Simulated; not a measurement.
A nudged elastic band was laid between two geometries of C₃H₆O (10 atoms, charge 0, multiplicity 1).

Method: RKS BLYP-D4/def2-SVP.

- movable images: 7
- climbing image: yes
- spring: 5.0 eV/Å²
- optimiser: quadratic models (default)
- start path: through a guess of the saddle point
- force threshold: 0.05 eV/Å
- iteration limit: 60
- end points: relaxed

First end point:

```xyz
10
Properties=species:S:1:pos:R:3
C 0.059 1.359 0.574
C -0.935 0.484 0.308
O -0.842 -0.765 -0.231
C 0.463 -1.233 -0.568
H 1.119 1.155 0.376
H -0.197 2.333 1.012
H -1.991 0.719 0.518
H 0.337 -2.247 -0.990
H 0.948 -0.575 -1.324
H 1.121 -1.283 0.328
```

Last end point:

```xyz
10
Properties=species:S:1:pos:R:3
C 0.068 1.830 0.749
C -0.245 0.602 0.290
O 0.691 -0.257 -0.216
C 0.203 -1.522 -0.657
H 1.104 2.195 0.736
H -0.722 2.481 1.144
H -1.285 0.224 0.298
H 1.073 -2.089 -1.038
H -0.263 -2.099 0.174
H -0.542 -1.416 -1.478
```

Question: What changes between the two ends?

Answer: No bond is made or broken. The dihedral C1–C2–O3–C4 goes from 0 to 180°.

Question: Give the energies along the band, and the barrier.

Answer: The forces met the threshold. The highest image is number 3 of 0 to 8, 7.1 kcal/mol above the first end and 4.5 kcal/mol above the last; the last end lies 2.6 kcal/mol above the first. A vibrational analysis at the climbing image gives one clearly imaginary mode, 175i cm⁻¹: a first-order saddle point.

```json
{"image": "0", "path coordinate (Å)": "0.00", "energy (kcal/mol)": "0.0", "dihedral C1–C2–O3–C4 (°)": "0"}
{"image": "1", "path coordinate (Å)": "0.75", "energy (kcal/mol)": "1.7", "dihedral C1–C2–O3–C4 (°)": "17"}
{"image": "2", "path coordinate (Å)": "1.51", "energy (kcal/mol)": "5.2", "dihedral C1–C2–O3–C4 (°)": "43"}
{"image": "3", "path coordinate (Å)": "2.26", "energy (kcal/mol)": "7.1", "dihedral C1–C2–O3–C4 (°)": "79"}
{"image": "4", "path coordinate (Å)": "2.85", "energy (kcal/mol)": "6.2", "dihedral C1–C2–O3–C4 (°)": "104"}
{"image": "5", "path coordinate (Å)": "3.43", "energy (kcal/mol)": "4.5", "dihedral C1–C2–O3–C4 (°)": "125"}
{"image": "6", "path coordinate (Å)": "4.02", "energy (kcal/mol)": "3.1", "dihedral C1–C2–O3–C4 (°)": "146"}
{"image": "7", "path coordinate (Å)": "4.60", "energy (kcal/mol)": "2.6", "dihedral C1–C2–O3–C4 (°)": "164"}
{"image": "8", "path coordinate (Å)": "5.19", "energy (kcal/mol)": "2.6", "dihedral C1–C2–O3–C4 (°)": "180"}
```

Question: What is the geometry of the highest image?

Answer: 
```xyz
10
Properties=species:S:1:pos:R:3:forces:R:3
C -0.029 1.624 0.404 0.01 0.00 -0.01
C -0.771 0.505 0.344 -0.02 0.00 0.02
O -0.665 -0.446 -0.649 0.01 0.01 0.00
C 0.424 -1.364 -0.528 0.01 0.00 0.00
H 0.746 1.842 -0.346 -0.01 -0.01 0.00
H -0.195 2.354 1.210 0.00 0.00 0.00
H -1.562 0.292 1.091 0.00 0.00 0.00
H 0.365 -2.052 -1.392 0.00 0.00 0.00
H 1.410 -0.846 -0.544 -0.01 0.00 0.00
H 0.359 -1.959 0.413 0.00 0.00 -0.01
```

Question: What are the harmonic wavenumbers there?

Answer: 175i, 177, 292, 491, 730, 856, 866, 941, 1012, 1133, 1154, 1181, 1294, 1357, 1417, 1425, 1443, 1644, 2897, 2959, 3013, 3044, 3070, 3167 cm⁻¹.

The band took 11 iterations and roughly 3 core-minutes.

The run took 3.1 min on 1 thread of Arm Neoverse V1 (shared host), peak memory 0.11 GiB.
